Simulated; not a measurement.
Wavefunction ladder for C$_{4}$H$_{10}$S (`CCCCS`)

Cartesian coordinates in Å:
```
C 1.711 0.342 -1.309
C 0.479 -0.403 -0.825
C -0.104 0.191 0.448
C -1.339 -0.549 0.923
S -2.033 0.072 2.476
H 1.479 1.389 -1.522
H 2.116 -0.101 -2.221
H 2.501 0.328 -0.553
H -0.285 -0.401 -1.611
H 0.730 -1.456 -0.650
H -0.359 1.244 0.276
H 0.647 0.185 1.244
H -1.100 -1.596 1.134
H -2.117 -0.551 0.156
H -2.326 1.306 2.035
```

Charge 0, multiplicity 1. The geometry is a stationary point of PBE0-D4/def2-TZVP. It is one conformer, not always the lowest. Frozen core, restricted reference. CBS rows extrapolate triple and quadruple zeta; past MP2 they add the triple-zeta difference.

```tsv
basis	HF (Eh)	MP2 corr.
def2-SVP	-554.58941	-0.71395
def2-TZVPP	-554.89955	-0.88601
def2-QZVPP	-554.91855	-0.94569
```

Question: Estimate the CCSD correlation energy and the (T) correction in each basis where they were run (hartree).

Answer: 
```
     basis  CCSD corr.       (T)
  def2-SVP    -0.78604  -0.02301
def2-TZVPP    -0.94987  -0.03840
 CBS(def2)    -1.05375     as TZ
```

Wall times of runs on this molecule (15 atoms): PBE0-D4/def2-SVP single point, 1.6 s; PBE0-D4/def2-QZVPP single point, 14 s; PBE0-D4/def2-TZVP relaxation, 26 s; PBE0-D4/def2-TZVP vibrational analysis, 4.7 min. They ran on 4 threads of Arm Neoverse V1. The hosts were shared with other jobs. The program was a development build.
